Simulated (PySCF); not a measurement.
Spin-Hamiltonian simulation

Molecule: SMILES CN1C=CC=C1, C₅H₇N.

Bonds (- single, = double, # triple, : aromatic): C1-N2 1.439 Å, N2:C3 1.369 Å, C3:C4 1.379 Å, C4:C5 1.421 Å, C5:C6 1.379 Å, C6:N2 1.368 Å. C1 carries H7, H8, H9; C3 carries H10; C4 carries H11; C5 carries H12; C6 carries H13.

- NMR shieldings at HF/pcSseg-2/GIAO
- geometry from PBE0-D3(BJ)/def2-SVP
- B3LYP/pcJ-1 coupling constants (spin–dipole term only in couplings to heteroatoms)
- program: PySCF 2.14.0 with density-fitted response routines
- fast rotation and ring inversion assumed for equivalent nuclei, gas phase, non-relativistic, one conformer

Chemical shifts δ = σref − σ; TMS for ¹H (σ = 31.68 ppm), all at this level.

Shifts (ppm): H7/H8/H9 3.50, H10/H13 6.84, H11/H12 6.41.
Couplings (Hz): H7–H8, H7–H9, H8–H9: -13.8; H7–H10, H7–H13, H8–H10, H8–H13, H9–H10, H9–H13: -0.4; H7–H11, H7–H12, H8–H11, H8–H12, H9–H11, H9–H12: -0.1; H10–H11, H12–H13: 3.2; H10–H12, H11–H13: 1.4; H10–H13: 2.3; H11–H12: 4.0.

The 7-spin Hamiltonian (Zeeman plus full scalar coupling among like nuclei) was diagonalised exactly; lines are Lorentzian, 1.0 Hz wide, and the maxima above 3 % are listed with the tallest set to 100.

Task: Give the ¹H peak list of this spin system at 60 MHz.

Result: 
δ in ppm (height): 6.878 (16), 6.843 (28), 6.804 (22), 6.446 (27), 6.407 (32), 6.370 (20), 3.500 (100)

Task: And at 500 MHz?

Result: 
Hz from δ = 0 (height): 3422.2 (19), 3420.0 (28), 3417.8 (19), 3207.2 (24), 3205.0 (32), 3202.7 (23), 1750.0 (100)

Task: Among coupled protons with different shifts, which pair is furthest from first order, and how does the field change that?

Result: H10 and H11: Δν/J is about 8.1 at 60 MHz (intermediate, with clear roofing) and 67.2 at 500 MHz (close to first order). J in Hz doesn't depend on the field, while Δν in Hz grows in proportion to it. The system also holds chemically equivalent protons that couple differently to a partner (AA′BB′ or AA′XX′ type), and that part stays second order at any field.

Unscaled 3J(H,H) at this level run about 10 % above measured values.

Wall time of the runs with 13 atoms in the input: HF/pcSseg-2 NMR shielding, 20 s; B3LYP/pcJ-1 indirect spin-spin coupling, 22 s. They ran on one thread of AMD EPYC 7B13. Each time covers all that its run computed. The hosts were shared, so the times are rough.
